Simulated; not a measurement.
The input, for the program:

```yaml
crystal:
  periodic: [false, false, false]
  atoms:
    - {symbol: Ge, position_ang: [-0.000625, -0.021152, 0.000876]}
    - {symbol: H, position_ang: [-0.001458, 0.732525, -1.344678]}
    - {symbol: H, position_ang: [0.046506, 0.791835, 1.281511]}
basis:
  gaussian: {orbitals: 6-31G, point_charges: [{charge: -0.50, position_ang: [3.633, -0.641, -0.706]}]}
magnetization: {spin_polarized: false, initial_magnetization: 2}
correlation: {method: fic_mrcisd_q, electrons: outside_noble_gas, active_space: {window: {electrons: 2, orbitals: 9}, states: [{multiplicity: 3, weights: [1, 0.5, 1, 1]}]}}
symmetry: c1
```

```sh
$ dft run in.yaml --threads 1 --pin off --events-out ev --progress --plain --max-ram 2393MiB
```

(1) One thing in this input was set wrong on purpose, beside settings that are merely unusual. What is the gravest fault, and what does the program do?

Results:

(1) Unknown input key. How the run ends: refused.
```
Error: YAML parse error: error: line 11 column 1: unknown field `symmetry`, expected one of crystal, accuracy, basis, kpoints, hamiltonian, magnetization, projection, total_charge, correlation, batch, efield, external_charges, scf, relax, neb, saddle, md, ramp, phonons, dielectric, real_time, elastic, magnetic_configurations, gw, evaluate, workflow, output, checkpoint, execution
  --> <input>:11:1
   |
 9 | magnetization: {spin_polarized: false, initial_magnetization: 2}
10 | correlation: {method: fic_mrcisd_q, electrons: outside_noble_gas,…
11 | symmetry: c1
   | ^ unknown field `symmetry`, expected one of crystal, accuracy, basis, kpoints, hamiltonian, magnetization, projection, total_charge, correlation, batch, efield, external_charges, scf, relax, neb, saddle, md, ramp, phonons, dielectric, real_time, elastic, magnetic_configurations, gw, evaluate, workflow, output, checkpoint, execution
```

Time and hardware: the run behind this (3 atoms in its input) lasted 0.03 s of wall time on one thread of Intel Xeon Platinum 8375C. The host was shared, and the program was a development build.
